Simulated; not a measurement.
# One shape, several levels: CH2NSi (SMILES N#C[SiH2])

We compute a comparison of 6 runs (U-r2SCAN0/STO-3G, UB2PLYP/STO-3G, UHSE06/STO-3G, UPBE0/STO-3G, UCCSDT(Q)/STO-3G, UCCSDT/STO-3G) of CH2NSi. 

The calculation is run with an electronic-structure code.

74 further runs of the same task are left out: 5 that didn't finish, 69 set aside as unsound or not needed.

**1. Starting point**

CH2NSi has 5 atoms, charge 0, and is taken as a doublet. As SMILES, `N#C[SiH2]`. The C2–N1 distance was set to 2.887 Å, away from the relaxed value. At this shape a bond of the SMILES string is far longer than usual.

Bond lengths: C2–Si3 1.830 Å, Si3–H4 1.480 Å, Si3–H5 1.480 Å. Angles: C2–Si3–H4 109.4°, C2–Si3–H5 109.4°, H4–Si3–H5 114.2°.

**2. A single-point energy at U-r2SCAN0/STO-3G (run 1)**

Input file job.yaml:

```yaml
crystal:
  periodic: [false, false, false]
  atoms:
    - symbol: N
      position_ang: [1.755666, -2.110220, 2.874929]
    - symbol: C
      position_ang: [0.565900, -0.625200, 0.703900]
    - symbol: Si
      position_ang: [-0.092000, 0.267800, -0.751900]
    - symbol: H
      position_ang: [-1.455400, -0.223000, -1.053700]
    - symbol: H
      position_ang: [-0.010400, 1.726000, -0.511800]
basis:
  gaussian:
    orbitals: STO-3G
magnetization:
  spin_polarized: true
  initial_magnetization: 1
hamiltonian:
  xc: {name: r2SCAN0}
accuracy: high
```

Command:

```
$ dft run job.yaml --threads 1 --pin off --max-ram 2610MiB --events-out events.jsonl --progress --plain --runs-dir runs
```

The log of the run:

```text
Warning: RAYON_NUM_THREADS=1 ignored (pool sized by the plan → 1); use --threads N
Functional definition: r2SCAN0
  name "r2SCAN0"
  parameter a = 0.25
  parameter k0 = 0.174
  parameter k1 = 0.065
  parameter a1 = 4.9479
  exchange = (1 - a)*r2scan_x(k0 = k0, k1 = k1, a1 = a1) + a*exact_x
  correlation = r2scan_c
350 factors; integrals over basis functions are off by at most 1.4e-8 eV
mean field evaluation 1: about -10249.3247 eV, gradient 4.5e1 eV
mean field evaluation 2: about -9985.6169 eV, gradient 4.5e1 eV
mean field evaluation 4: about -10214.9548 eV, gradient 5.0e1 eV
mean field evaluation 8: about -10296.4208 eV, gradient 9.9e-1 eV
mean field evaluation 16: about -10298.9226 eV, gradient 2.0e-2 eV
mean field evaluation 32: about -10299.7902 eV, gradient 1.7e-1 eV
mean field -10300.93597926 eV, -378.5524150126 hartree, gradient 2.1e-8 eV, S^2 3.260850; 3 other end points of the search recorded, 0 dependent functions left out
reference -10300.93597986 eV, -378.5524150346 hartree; 15, 14 occupied and 6, 7 virtual orbitals, 350 factors
Total energy: -10300.93597986 eV, -378.5524150346 hartree
```

Run time: 35 s. Hardware: 1 thread of Arm Neoverse V1, shared host; peak memory 0.23 GiB.

**3. The energy at UB2PLYP/STO-3G (run 2)**

Input file run.yaml:

```yaml
basis:
  gaussian: {orbitals: STO-3G}
crystal:
  periodic: [false, false, false]
  atoms:
    - {symbol: "N", position_ang: [1.755666, -2.110220, 2.874929]}
    - {symbol: C, position_ang: [0.565900, -0.625200, 0.703900]}
    - {symbol: Si, position_ang: [-0.092000, 0.267800, -0.751900]}
    - {symbol: H, position_ang: [-1.455400, -0.223000, -1.053700]}
    - {symbol: H, position_ang: [-0.010400, 1.726000, -0.511800]}
hamiltonian: {xc: {name: B2PLYP}}
correlation: {frozen_orbitals: {C: 1, H: 0, "N": 1, Si: 5}}
accuracy: high
magnetization: {spin_polarized: true, initial_magnetization: 1}
```

Command:

```
$ dft run run.yaml --threads 1 --pin off --max-ram 2610MiB --events-out events.jsonl --progress --plain --runs-dir runs
```

The log of the run, shortened:

```text
Warning: RAYON_NUM_THREADS=1 ignored (pool sized by the plan → 1); use --threads N
Functional definition: B2PLYP
  name "B2PLYP"
[...]
350 factors; integrals over basis functions are off by at most 1.4e-8 eV
[...]
mean field -10294.44552311 eV, -378.3138951485 hartree, gradient 4.5e-8 eV, S^2 3.315229; 3 other end points of the search recorded, 0 dependent functions left out
7 core orbitals not correlated: weight in the atoms' cores, before any rotation towards them, 1.000 or more for the frozen orbitals, at most 0.000 for the correlated occupied ones
reference -10294.44554263 eV, -378.3138958658 hartree; 8, 7 occupied and 6, 7 virtual orbitals, 350 factors
second order -1.87695105 eV of doubles, -0.00000000 eV of singles
Total energy: -10294.95231941 eV, -378.3325195691 hartree
```

Wall time 12 s (1 thread of Arm Neoverse V1, shared host); peak memory 0.14 GiB.

Runs 3 to 4 aren't shown in full; the table further down has their settings and results.

**4. A single-point energy at UCCSDT(Q)/STO-3G (run 5)**

Input file input.yaml:

```yaml
crystal:
  periodic: [false, false, false]
  atoms:
    - symbol: "N"
      position_ang: [1.755666, -2.110220, 2.874929]
    - symbol: C
      position_ang: [0.565900, -0.625200, 0.703900]
    - symbol: Si
      position_ang: [-0.092000, 0.267800, -0.751900]
    - symbol: H
      position_ang: [-1.455400, -0.223000, -1.053700]
    - symbol: H
      position_ang: [-0.010400, 1.726000, -0.511800]
basis:
  gaussian:
    orbitals: STO-3G
magnetization:
  spin_polarized: true
  initial_magnetization: 1
correlation:
  method: ccsdt_q
  frozen_orbitals: {C: 1, H: 0, "N": 1, Si: 5}
accuracy: high
scf:
  omitted_lower_state_checks: [cluster_reference, increment]
```

Command:

```
$ dft run input.yaml --threads 1 --pin off --max-ram 2610MiB --events-out events.jsonl --progress --plain --runs-dir runs
```

The log of the run:

```text
Warning: RAYON_NUM_THREADS=1 ignored (pool sized by the plan → 1); use --threads N
[... 15 lines left out ...]
7 core orbitals not correlated: weight in the atoms' cores, before any rotation towards them, 1.000 or more for the frozen orbitals, at most 0.000 for the correlated occupied ones
[... 130 lines left out ...]
Total energy: -10279.75615278 eV, -377.7740707456 hartree
Checks for a lower state left out: cluster_reference, increment
```

Wall time 4.8 s (1 thread of Arm Neoverse V1, shared host); peak memory 0.11 GiB.

**5. A single-point energy at UCCSDT/STO-3G (run 6)**

Input file molecule.yaml:

```yaml
crystal:
  periodic: [false, false, false]
  atoms:
    - {symbol: "N", position_ang: [1.755666, -2.110220, 2.874929]}
    - {symbol: C, position_ang: [0.565900, -0.625200, 0.703900]}
    - {symbol: Si, position_ang: [-0.092000, 0.267800, -0.751900]}
    - {symbol: H, position_ang: [-1.455400, -0.223000, -1.053700]}
    - {symbol: H, position_ang: [-0.010400, 1.726000, -0.511800]}
basis:
  gaussian: {orbitals: STO-3G}
magnetization: {spin_polarized: true, initial_magnetization: 1}
correlation: {method: ccsdt, frozen_orbitals: {C: 1, H: 0, "N": 1, Si: 5}}
accuracy: high
scf: {omitted_lower_state_checks: [cluster_reference, increment]}
```

Command:

```
$ dft run molecule.yaml --threads 1 --pin off --max-ram 2610MiB --events-out events.jsonl --progress --plain --runs-dir runs
```

The log of the run:

```text
Warning: RAYON_NUM_THREADS=1 ignored (pool sized by the plan → 1); use --threads N
[... 15 lines left out ...]
7 core orbitals not correlated: weight in the atoms' cores, before any rotation towards them, 1.000 or more for the frozen orbitals, at most 0.000 for the correlated occupied ones
[... 129 lines left out ...]
Total energy: -10279.74821053 eV, -377.7737788735 hartree
Checks for a lower state left out: cluster_reference, increment
```

Wall time 4.2 s (1 thread of Arm Neoverse V1, shared host).

**6. Overview of the runs**

```
run             level  frozen core orbitals  energy (Eh)   ⟨S²⟩  wall time
  1  U-r2SCAN0/STO-3G                     –  -378.552415  3.261       35 s
  2    UB2PLYP/STO-3G                     7  -378.332520  3.315       12 s
  3     UHSE06/STO-3G                     –  -378.363633  3.056       16 s
  4      UPBE0/STO-3G                     –  -378.375004  3.068       11 s
  5  UCCSDT(Q)/STO-3G                     7  -377.774071  3.561      4.8 s
  6     UCCSDT/STO-3G                     7  -377.773779  3.561      4.2 s
```

**7. Summary of results**

```
                                          quantity          value
                               run 6: total energy  -377.77378 Eh
run 6: correlation energy (7 core orbitals frozen)      -78.0 mEh
          run 6: ⟨S²⟩ of the reference determinant          3.561
                              run 6: T1 diagnostic          0.059
```

Totals of different functionals can't be ranked against each other. In runs 1, 2, 3, 4, 5, 6 the basis is minimal, so the values are rough. Spin contamination of the reference: run 5 ⟨S²⟩ = 3.56, run 6 ⟨S²⟩ = 3.56, run 2 ⟨S²⟩ = 3.32, run 1 ⟨S²⟩ = 3.26, run 4 ⟨S²⟩ = 3.07, run 3 ⟨S²⟩ = 3.06. Where it is this large, the reference is a mixture of spin states, and values that rest on it are in doubt. All runs together took 84 s, the longest 35 s.
